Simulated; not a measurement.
The molecule SiO, closed-shell singlet (the spin of the measured ground state).

| level | bond energy D_e (kJ/mol) |
|---|---|
| SVWN5/def2-TZVPP | 933.6 |
| PBE/def2-TZVPP | 819.1 |
| r2SCAN/def2-TZVPP | 783.7 |
| B97M-V/def2-TZVPP | 792.7 |
| B3LYP/def2-TZVPP | 782.9 |
| PBE0/def2-TZVPP | 762.1 |
| BHLYP/def2-TZVPP | 715.9 |
| CAM-B3LYP/def2-TZVPP | 786.6 |
| wB97X-V/def2-TZVPP | 790.6 |
| wB97M-V/def2-TZVPP | 804.9 |
| B2PLYP/def2-TZVPP | 794.4 |
| CCSD/def2-TZVPP | 733.7 |
| CCSD/def2-QZVPP | 752.6 |
| CCSD(T)/def2-TZVPP | 765.9 |
| CCSD(T)/def2-QZVPP | 786.4 |
| CCSD(T)/CBS(def2-TZVPP, def2-QZVPP) | 798.5 |

The rows run from 715.9 (BHLYP/def2-TZVPP) to 933.6 kJ/mol (SVWN5/def2-TZVPP). From def2-TZVPP to def2-QZVPP CCSD(T) changes by 20.5. The 11 functionals in def2-TZVPP without D3 or D4 span 217.7, from BHLYP to SVWN5.

D_e counts from the fitted minimum to each atom's lowest state at the same level, without counterpoise. The singlet is restricted.

Correlated levels freeze the cores. CBS: X⁻³ extrapolation of the correlation energy, Hartree–Fock from the larger set.

Codes used: the program with Gaussian orbitals. Values without a source in brackets are computed.
